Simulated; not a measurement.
**How far each method lies from RCCSDT(Q) for C5H8, singlet**

Geometry: MP2(full)/6-31G*, from the G2/97 set.

```xyz
13

C     0.0000    0.0000    0.0000
C     0.0000    0.7620    1.2658
C     0.0000   -0.7620    1.2658
C     0.7620    0.0000   -1.2658
C    -0.7620    0.0000   -1.2658
H    -0.9140    1.2651    1.5681
H     0.9140    1.2651    1.5681
H    -0.9140   -1.2651    1.5681
H     0.9140   -1.2651    1.5681
H     1.2651   -0.9140   -1.5681
H     1.2651    0.9140   -1.5681
H    -1.2651   -0.9140   -1.5681
H    -1.2651    0.9140   -1.5681
```

Basis 6-31G. Only valence electrons are correlated (noble-gas cores frozen), which leaves 28 electrons in 56 orbitals. R marks a restricted (for open shells ROHF) determinant. Active spaces: frontier = (8e, 8o) about the gap.

Full CI isn't at hand for all of this; RCCSDT(Q) serves as the reference, and is uncertain by about the last step of the cluster series.

* UHF ⟨S²⟩: 0.000
* T1 diagnostic (RCCSD): 0.0056
* largest doubles amplitude (RCCSD): 0.023

```csv
level,E − E(RCCSDT(Q)) (kcal/mol),share of correlation (%),wall time
RHF,321.35,0.00,–
RMP2,40.86,87.28,–
CISD,54.94,82.90,13 s
RCCSD,9.35,97.09,–
RCCSD(T),0.99,99.69,1.6 s
BCCD(T),1.00,99.69,2 s
RCCSDT,0.61,99.81,–
CASSCF (frontier space),267.10,16.88,–
NEVPT2 (frontier space),39.62,87.67,15 s
```

The correlation energy at RCCSDT(Q), counted from RHF, is -13.935 eV. That run took 6 s on 5 threads of AMD EPYC 7R13 with a whole H100 80 GB, shared host.

Times hold each run's SCF and search for its determinant on a shared host, so for small cases they say little of a method's own cost; they ran on 1 thread of AMD EPYC 7R13.

Atomization energy (electronic, same basis, no zero-point term; atoms at the same level, unrestricted beside the R rows where the molecule is a closed shell, with restricted open-shell steps beyond CCSDT(Q)) at RCCSDT(Q): 4674.8 kJ/mol. Errors of other levels:

```csv
level,error (kJ/mol)
RHF,-852.9
RMP2,13.7
CISD,-221.4
RCCSD,-32.8
RCCSD(T),-2.2
BCCD(T),-2.0
RCCSDT,-2.5
```

This basis is far from its limit, so the value isn't to be set against a measured one. Truncated CI isn't size-consistent, which counts against it in atomization.
